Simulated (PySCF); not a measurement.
Predicted microwave data (PBE0-D3(BJ)/def2-TZVP geometry optimisation, gas phase (PySCF 2.14.0)) for one isomer of C4H8O:

```
Rotational constants : A = 10839, B = 3153, C = 2756 MHz
Dipole components    : |μa| = 0.72 D, |μb| = 0.77 D, |μc| = 0.47 D
Inertial defect      : -23.58 u·Å²
κ                    : -0.90
```

**Question.** Which candidate fits, each taken in the one conformer that was computed?
A. `[CH2:1]=[CH:2][CH2:3][O:4][CH3:5]` with C1–C2–C3–O4 -126°, C2–C3–O4–C5 71°
B. `[CH3:1][CH:2]([CH3:3])[CH:4]=[O:5]` with C1–C2–C4–O5 120°
C. `[CH3:1][O:2][CH:3]1[CH2:4][CH2:5]1` with C1–O2–C3–C4 152°
D. `[CH2:1]=[CH:2][O:3][CH2:4][CH3:5]` with C1–C2–O3–C4 0°, C2–O3–C4–C5 179°
E. `[CH2:1]=[C:2]([CH3:3])[CH2:4][OH:5]` with C1–C2–C4–O5 121°, C2–C4–O5–H -61°
F. `[OH:1][CH:2]1[CH2:3][CH2:4][CH2:5]1` with H–O1–C2–C3 80°, O1–C2–C3–C4 139°, C2–C3–C4–C5 -21°, C3–C4–C5–C2 21°, O1–C2–C5–C4 -143°

**Answer.** A. It is C=CCOC, a near-prolate asymmetric top, point group C1. The candidates at the same level (rigid rotor, commonest isotopes):

| SMILES | A (MHz) | B (MHz) | C (MHz) | μa (D) | μb (D) | μc (D) | Δ (u·Å²) | point group | rotor |
| --- | --- | --- | --- | --- | --- | --- | --- | --- | --- |
| COC1CC1 | 13127 | 3562 | 3178 | 0.03 | 1.00 | 0.60 | -21.34 | C1 | near-prolate asymmetric top |
| C=C(C)CO | 7593 | 3970 | 2959 | 0.98 | 0.55 | 0.47 | -23.06 | C1 | asymmetric top |
| OC1CCC1 | 10308 | 4370 | 3468 | 0.31 | 1.05 | 1.02 | -18.93 | – | asymmetric top |
| CC(C)C=O | 7778 | 3762 | 2843 | 2.85 | 0.00 | 0.62 | -21.53 | Cs | asymmetric top |
| C=CCOC | 10839 | 3153 | 2756 | 0.72 | 0.77 | 0.47 | -23.58 | C1 | near-prolate asymmetric top |
| C=COCC | 16585 | 2844 | 2504 | 0.66 | 0.72 | 0.00 | -6.33 | Cs | near-prolate asymmetric top |

`C=C(C)CO` has A 30 % too low; `C=COCC` has A 53 % too high; `CC(C)C=O` has A 28 % too low; `COC1CC1` has A 21 % too high; `OC1CCC1` has B 39 % too high. No structure here is proved a minimum.

Cost: 6 timed runs behind this (PBE0-D3(BJ)/def2-TZVP geometry optimisation; inputs of 13 atoms) took 22 s to 5.5 min of wall time each (median 67 s), on 1 to 2 threads of various AMD EPYC, Arm Neoverse and Intel Xeon processors. The hosts were shared with other jobs.
